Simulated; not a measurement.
## How the cohesive energy of cubic ReO3 moves with the method

No measured value is used here.

```tsv
level (code)	value (eV/atom)	cell (Å³/atom)
LDA	7.27	12.91
BLYP	5.70	13.77
PBE	___	13.45
PBEsol	6.48	13.15
PBE-D3(BJ)	6.12	13.34
PBE-D4	6.18	13.30
r²SCAN-D4	___	13.09
r²SCAN+rVV10	___	13.09
B3LYP (VWN-RPA form)	5.26	13.27
HSE06-D3(BJ)	5.47	12.84
Hartree–Fock	1.71	12.53
```

Fill in the missing entries.


- PBE, value (eV/atom): 5.97
- r²SCAN-D4, value (eV/atom): 5.86
- r²SCAN+rVV10, value (eV/atom): 5.91

Free atoms are spin-polarised, in the lowest state found; at levels without +SOC their spin–orbit coupling is left out.  Density-functional levels without +SOC have no spin–orbit coupling, which shifts binding energies of heavy elements. B3LYP (VWN-RPA form), HSE06-D3(BJ), Hartree–Fock: the run has no spin polarisation, so it can have missed a magnetic state. B3LYP (VWN-RPA form), HSE06-D3(BJ), Hartree–Fock: the free atom's electronic state is in doubt. Each level is taken at its own relaxed cell. Cutoffs and k meshes differ between the levels. The program's density-functional and Hartree–Fock values are scalar-relativistic unless marked +SOC, with PAW data made under PBE.
